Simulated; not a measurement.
Input for the program: U-wB97X-V/cc-pVTZ on LiH, a point of a bond scan (R = 1.432 Å).

Input:
```yaml
crystal:
  periodic: [false, false, false]
  atoms:
    - {symbol: Li, position_ang: [-0.00000000, -0.00000000, -0.39767504]}
    - {symbol: H, position_ang: [0.00000000, 0.00000000, 1.03395510]}
basis:
  gaussian:
    orbitals: cc-pVTZ
hamiltonian:
  xc: {name: wB97X-V}
magnetization: {spin_polarized: true, initial_magnetization: 0}
```

The head of its log:

```
Functional definition: wB97X-V
[...]
integrals: 0.01 GiB planned
188 factors; their error is unknown
integrals: 0.05 GiB planned
121 factors; integrals over basis functions are off by at most 2.9e-5 eV
mean field: 0.14 GiB planned
mean field evaluation 1: about -219.1183 eV, gradient 6.7e0 eV
mean field evaluation 2: about -219.4856 eV, gradient 7.2e-1 eV
```

Q: Predict the final total energy.

A: -8.0662 hartree.
